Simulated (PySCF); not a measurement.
# Oscillator strengths, rates and cross-sections

C₃H₁₀P₂.
Structure used (GFN2-xTB), in Å, numbered top down from 1:
```
atom  x, y, z in Å
C1    -1.5499   -1.0556   -0.6973
P2     0.1768   -0.3923   -0.7684
C3    -0.2484    1.4073   -0.8133
C4     0.5514   -0.5502    1.0538
P5     2.2731   -0.0344    1.5223
H6    -2.1320   -0.5641    0.0819
H7    -2.0268   -0.8940   -1.6624
H8    -1.5163   -2.1266   -0.5059
H9     0.6587    2.0023   -0.7250
H10   -0.9375    1.6708   -0.0112
H11   -0.7074    1.6276   -1.7757
H12   -0.1669    0.0138    1.6589
H13    0.4594   -1.6074    1.3271
H14    2.2662    1.1831    0.8415
H15    2.8950   -0.6725    0.4517
```

Level of theory: TDDFT PBE0/def2-SVPD, vertical, gas phase, core orbitals frozen in the response (PySCF).

A / s⁻¹ = 0.6670 f (ν̃ / cm⁻¹)² and τ = 1/A in vacuum; |μ| follows from f = (2/3) ΔE |μ|² (atomic units, 1 au = 2.5417 D); ∫σ dE = 109.76 f Mb·eV.

Only emission to the ground state at the vertical energy is counted.

Energies and rates of the computed singlets with f of 0.002 or more:

```json
{"state": "S1", "E (eV)": "6.05", "A (s⁻¹)": "3.80×10⁷"}
{"state": "S2", "E (eV)": "6.30", "A (s⁻¹)": "2.93×10⁷"}
{"state": "S3", "E (eV)": "6.32", "A (s⁻¹)": "1.28×10⁸"}
{"state": "S4", "E (eV)": "6.43", "A (s⁻¹)": "1.63×10⁸"}
{"state": "S5", "E (eV)": "6.80", "A (s⁻¹)": "1.56×10⁸"}
{"state": "S6", "E (eV)": "6.86", "A (s⁻¹)": "7.05×10⁷"}
{"state": "S7", "E (eV)": "7.04", "A (s⁻¹)": "4.27×10⁷"}
{"state": "S8", "E (eV)": "7.15", "A (s⁻¹)": "1.36×10⁸"}
```

Q: Which f and |μ| stand behind these rates?

A: f = A / (0.6670 ν̃²), and |μ| follows from f:

```json
{"state": "S1", "f": "0.024", "|μ| (D)": "1.02", "τ": "26 ns", "main configurations (H = HOMO, L = LUMO)": "H→L (98%)"}
{"state": "S2", "f": "0.017", "|μ| (D)": "0.84", "τ": "34 ns", "main configurations (H = HOMO, L = LUMO)": "H-1→L (64%), H→L+1 (26%)"}
{"state": "S3", "f": "0.074", "|μ| (D)": "1.75", "τ": "7.8 ns", "main configurations (H = HOMO, L = LUMO)": "H→L+1 (72%), H-1→L (23%)"}
{"state": "S4", "f": "0.091", "|μ| (D)": "1.93", "τ": "6.1 ns", "main configurations (H = HOMO, L = LUMO)": "H→L+2 (89%)"}
{"state": "S5", "f": "0.078", "|μ| (D)": "1.74", "τ": "6.4 ns", "main configurations (H = HOMO, L = LUMO)": "H-1→L+1 (48%), H-1→L+2 (42%)"}
{"state": "S6", "f": "0.034", "|μ| (D)": "1.15", "τ": "14 ns", "main configurations (H = HOMO, L = LUMO)": "H-1→L+2 (50%), H-1→L+1 (41%)"}
{"state": "S7", "f": "0.020", "|μ| (D)": "0.86", "τ": "23 ns", "main configurations (H = HOMO, L = LUMO)": "H→L+3 (92%)"}
{"state": "S8", "f": "0.061", "|μ| (D)": "1.50", "τ": "7.4 ns", "main configurations (H = HOMO, L = LUMO)": "H→L+4 (95%)"}
```

Q: Suppose S1 emitted 0.3 eV lower with the same transition dipole. How would A change?

A: At fixed |μ|, A goes as the cube of the energy: (5.75/6.05)³ = 0.86, which makes τ about 31 ns.

Q: How much energy does a mole of photons resonant with S4 carry?

A: 6.426 eV × 96.485 = 620 kJ/mol (148 kcal/mol).

Q: What is the integrated cross-section of all computed states together?

A: Σf = 0.399 over S1 to S8, so 109.76 × Σf ≈ 43.8 Mb·eV.

One conformer stands for the species.

Run time: the TDDFT PBE0/def2-SVPD run behind this (15 atoms in its input) needed 62 s of wall time on one thread (processor not recorded).
